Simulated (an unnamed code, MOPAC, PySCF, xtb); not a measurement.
Noncovalent pair: HF (SMILES F) (first 2 atoms) with HF (SMILES F); geometry from B3LYP-D3(BJ)/def2-TZVP, rigid monomers moved along the line of their centres of mass till F1···H4 is 3.25 Å.
(charge 0, multiplicity 1):
```json
[
 {"atom": "F", "x (Å)": "-0.0019", "y (Å)": "-0.0457", "z (Å)": "0.2412"},
 {"atom": "H", "x (Å)": "-0.5306", "y (Å)": "-0.7020", "z (Å)": "-0.1468"},
 {"atom": "F", "x (Å)": "-0.1993", "y (Å)": "-0.4685", "z (Å)": "4.3737"},
 {"atom": "H", "x (Å)": "-0.0541", "y (Å)": "-0.2467", "z (Å)": "3.4804"}
]
```

```csv
level,interaction energy (kcal/mol),"minus CCSD(T)/CBS(aug-cc-pVTZ, aug-cc-pVQZ)",cost
PM6,-0.44,0.85,-
PM7,-0.65,0.65,-
GFN1-xTB,-0.93,0.36,-
GFN2-xTB,-1.72,-0.43,-
HF/3-21G (no counterpoise),-1.57,-0.28,-
HF/6-31G* (no counterpoise),-1.56,-0.27,-
HF/aug-cc-pVDZ,-1.32,-0.03,-
PBE/def2-TZVPPD,-1.25,0.04,×1
PBE-D3(BJ)/def2-TZVPPD,-1.33,-0.04,×1
PBE-D4/def2-TZVPPD,-1.32,-0.02,×1
BP86/6-31G* (no counterpoise),-1.47,-0.17,-
r2SCAN/def2-TZVPPD,-1.25,0.04,×2
r2SCAN-D3(BJ)/def2-TZVPPD,-1.29,0.00,×2
r2SCAN-D4/def2-TZVPPD,-1.28,0.01,×2
B3LYP/3-21G (no counterpoise),-1.44,-0.15,-
B3LYP/6-31G*,-1.23,0.06,-
B3LYP/6-31G* (no counterpoise),-1.54,-0.25,-
B3LYP/6-311+G** (no counterpoise),-1.37,-0.07,-
B3LYP-D3(BJ)/def2-TZVPPD,-1.26,0.03,×1
B3LYP-D4/def2-TZVPPD,-1.25,0.05,×1
PBE0/def2-TZVPPD,-1.26,0.03,×1
PBE0-D3(BJ)/def2-TZVPPD,-1.33,-0.04,×1
PBE0-D4/def2-TZVPPD,-1.32,-0.03,×1
M06-2X/6-31G* (no counterpoise),-1.60,-0.30,-
wB97X-V/def2-TZVPPD,-1.28,0.01,×3
MP2/6-31G* (no counterpoise),-1.61,-0.31,-
MP2/aug-cc-pVDZ,-1.25,0.04,-
MP2/aug-cc-pVTZ,-1.28,0.01,-
MP2/aug-cc-pVQZ,-1.28,0.01,-
"MP2/CBS(aug-cc-pVTZ, aug-cc-pVQZ)",-1.29,0.00,-
SCS-MP2/aug-cc-pVDZ,-1.23,0.06,-
SCS-MP2/aug-cc-pVTZ,-1.25,0.04,-
SCS-MP2/aug-cc-pVQZ,-1.25,0.04,-
CCSD/aug-cc-pVDZ,-1.25,0.04,-
CCSD/aug-cc-pVTZ,-1.28,0.02,-
CCSD/aug-cc-pVQZ,-1.28,0.01,-
CCSD(T)/aug-cc-pVDZ,-1.24,0.05,×2
CCSD(T)/aug-cc-pVTZ,-1.28,0.02,×20
CCSD(T)/aug-cc-pVQZ,-1.28,0.01,×100*
"CCSD(T)/CBS(aug-cc-pVTZ, aug-cc-pVQZ)",-1.29,0.00,×200*
```

 The comparison column counts from a level with limits of its own.

The rows run from -1.72 (GFN2-xTB) to -0.44 kcal/mol (PM6). In aug-cc-pVQZ the value moves MP2 -1.28, CCSD -1.28, CCSD(T) -1.28, a shift of 0.00 from MP2 to CCSD(T). From aug-cc-pVDZ to aug-cc-pVQZ CCSD(T) changes by -0.04. The dispersion term adds -0.08 in PBE-D3(BJ), -0.06 in PBE-D4, -0.04 in r2SCAN-D3(BJ). The 4 functionals in def2-TZVPPD without D3 or D4 span 0.03, from wB97X-V to r2SCAN.

Interaction energies are E(AB) − E(A) − E(B) at the monomers' geometry in the complex; basis-set methods are counterpoise corrected. Rows marked so take none.

Correlated levels freeze the cores. CBS: X⁻³ extrapolation of the correlation energy, Hartree–Fock from the larger set. Rows in 3-21G, 6-311+G**, 6-31G* carry no dispersion term and start afresh at each structure (6-31G* with six Cartesian d functions). MP2/6-31G* freezes PySCF's default core. The state reached by PM6, PM7 isn't checked; PM7 holds dispersion and hydrogen-bond terms.

Programs: unnamed code (Gaussian orbitals); MOPAC for PM6, PM7 (differences of heats of formation); PySCF for 3-21G rows, 6-311+G** rows, 6-31G* rows, the dispersion terms; xtb for the GFN methods.

Costs are rough ratios of core time to PBE/def2-TZVPPD (about 0.9 s over the structures, on one shared machine); a dash marks a level with no comparable run of its own. A star marks coupled-cluster runs past 200 virtual orbitals, where the program's memory plan changes under this machine's limit, so their costs aren't comparable with smaller runs.

The unnamed code is a first-principles code.
